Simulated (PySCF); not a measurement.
# HNO2 (nitrous acid) at M06-2X/STO-3G

Aim: the vertical ionisation energy of HNO2 (nitrous acid) at M06-2X/STO-3G, from 2 runs. Input form: a Python script.

The results are computed with PySCF 2.14.0.

7 further runs of the same task are left out: 7 set aside as unsound or not needed.

### 1 The structure to begin with

HNO2: 4 atoms, total charge 0, spin state singlet. SMILES: `O=NO`. The shape is that of a PBE0-D4/def2-TZVP optimisation.

Bond lengths: O1–N2 1.162 Å, N2–O3 1.397 Å, O3–H4 0.967 Å. Angles: O1–N2–O3 111.2°, N2–O3–H4 102.9°.

### 2 The energy at M06-2X/STO-3G

The input, run.py:

```python
# nitrous acid
from pyscf import gto, dft

molecule = gto.Mole()
molecule.atom = '''
O        0.413650       0.047230       1.437260
N        0.320150      -0.419400       0.377370
O       -0.362650       0.434660      -0.492650
H       -0.371140      -0.062490      -1.321980
'''
molecule.max_memory = 1860
molecule.charge = 0
molecule.basis = 'sto-3g'
molecule.verbose = 3
molecule.build()

ks = dft.RKS(molecule)
ks.xc = 'm06-2x'
ks.conv_tol = 1e-10
ks.grids.level = 5
ks.kernel()
if not ks.converged:
    ks = ks.newton().run(ks.mo_coeff, ks.mo_occ)

energy = ks.e_tot
print('Final energy', energy)
```

Command:

```console
$ OMP_NUM_THREADS=1 python run.py
```

The program printed:

```text
converged SCF energy = -202.870575430943
Final energy -202.87057543094315
```

It took 2.6 s on 1 thread of Arm Neoverse V2, shared host; peak memory 0.19 GiB.

### 3 The doublet cation, same level

The input, input.py:

```python
from pyscf import gto, dft

mol = gto.M(
    atom='''
O      0.413650     0.047230     1.437260
N      0.320150    -0.419400     0.377370
O     -0.362650     0.434660    -0.492650
H     -0.371140    -0.062490    -1.321980
''',
    spin=1,
    charge=1,
    max_memory=1860,
    verbose=3,
    basis='sto-3g',
)

myscf = dft.UKS(mol)
myscf.xc = 'm06-2x'
myscf.conv_tol = 1e-10
myscf.grids.level = 5
myscf.kernel()
if not myscf.converged:
    myscf = myscf.newton().run(myscf.mo_coeff, myscf.mo_occ)

e_final = myscf.e_tot
print(f'total energy: {e_final:.8f} hartree')
```

Command:

```console
$ OMP_NUM_THREADS=1 python input.py
```

The program printed:

```text
converged SCF energy = -202.549917901761  <S^2> = 0.76078163  2S+1 = 2.0107527
total energy: -202.54991790 hartree
```

Wall time 6.9 s (1 thread of Arm Neoverse V2, shared host); peak memory 0.2 GiB.

### 4 What came out

At M06-2X/STO-3G:

| quantity | value |
| --- | --- |
| singlet HNO2: total energy | -202.87058 Eh |
| singlet HNO2: dipole moment | 1.68 D |
| singlet HNO2: HOMO energy | -5.97 eV |
| singlet HNO2: LUMO energy | 2.84 eV |
| singlet HNO2: HOMO–LUMO gap | 8.81 eV |
| doublet cation: total energy | -202.54992 Eh |
| doublet cation: HOMO energy (highest over α and β) | -19.02 eV |
| doublet cation: LUMO energy (lowest over α and β) | -11.51 eV |
| doublet cation: ⟨S²⟩ | 0.761 |
| vertical ionisation energy (to the doublet cation) | 8.726 eV |

**Reading.** The vertical ionisation energy comes to 8.73 eV (842 kJ/mol). −ε(HOMO) before ionisation, 5.97 eV, is 2.76 eV below this ionisation energy. In a minimal basis such a difference can be off by several eV, whatever the method. Mulliken charges (doublet cation) run from +0.01 on O3 to +0.39 on H4.
